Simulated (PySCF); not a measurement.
Match the calculated data to a structure.

All candidates are C5H8.

| technique | computed result |
| --- | --- |
| Polarisability | 60.8 au [CAM-B3LYP/def2-SVPD] |
| Rotational structure | rotational constants A, B, C: 9.558, 3.627, 2.769 GHz [PBE0-D3(BJ)/def2-SVP] |
| UV, first state | lowest singlet excitation: 6.12 eV (203 nm, f = 0.003) [TDDFT CAM-B3LYP/def2-SVPD] |
| UV, strongest line | among the 6 lowest singlet transitions: S2 at 6.56 eV (189 nm, f = 0.212) [TDDFT CAM-B3LYP/def2-SVPD] |
| Dipole | 0.91 D [CAM-B3LYP/def2-SVPD] |

Gas-phase values; electronic properties from PySCF, density fitting. Levels stand in brackets. Isolated species at its PBE0-D3(BJ)/def2-SVP geometry, gas phase.

Question: Which candidate is it?
A. `C=CC(=C)C`
B. `C=C/C=C/C`
C. `C=C1CCC1`
D. `CC1=C(C)C1`
E. `C#CCCC`

Answer: D. It is `CC1=C(C)C1`. Numbering: `[CH3:1][C:2]1=[C:3]([CH3:4])[CH2:5]1`. Its formula, C5H8, gives 2 degrees of unsaturation: 1 ring and 1 π bond in the structure found. The optimised geometry has point group C2v and is an asymmetric top.

The others, at the same levels:
- `C=CC(=C)C` fails: its computed lowest singlet excitation is 5.84 eV (212 nm, f = 0.629) (against 6.12 eV), static isotropic polarisability is 66.2 au (against 60.8 au) and rotational constant A is 8.560 GHz (against 9.558 GHz).
- `C#CCCC` fails: its computed lowest singlet excitation is 6.52 eV (190 nm, f = 0.000) (against 6.12 eV), rotational constant A is 23.694 GHz (against 9.558 GHz) and smallest rotational constant is 2.110 GHz (against 2.769 GHz).
- `C=C/C=C/C` fails: its computed lowest singlet excitation is 5.79 eV (214 nm, f = 0.832) (against 6.12 eV), static isotropic polarisability is 69.8 au (against 60.8 au) and rotational constant A is 28.618 GHz (against 9.558 GHz).
- `C=C1CCC1` fails: its computed lowest singlet excitation is 6.85 eV (181 nm, f = 0.239) (against 6.12 eV), rotational constant A is 10.518 GHz (against 9.558 GHz) and smallest rotational constant is 3.464 GHz (against 2.769 GHz).

Each candidate is one conformer, not necessarily the lowest. Dipoles, sizes and rotational constants follow the conformer. The torsions of the flexible species, by atom-mapped SMILES:
- `[CH2:1]=[CH:2][C:3](=[CH2:4])[CH3:5]`: C1–C2–C3–C4 180°
- `[CH:1]#[C:2][CH2:3][CH2:4][CH3:5]`: C2–C3–C4–C5 180°
- `[CH2:1]=[CH:2]/[CH:3]=[CH:4]/[CH3:5]`: C1–C2–C3–C4 180°

Wall-clock times with 13 atoms in the input: PBE0-D3(BJ)/def2-SVP geometry optimisation (5 runs), 18 to 35 s each; TDDFT CAM-B3LYP/def2-SVPD (5 runs), 28 to 68 s each. They ran on one thread of Intel Xeon Platinum 8488C (where recorded). This isn't a like-for-like benchmark. Some hosts were shared with other jobs, which can slow a run.
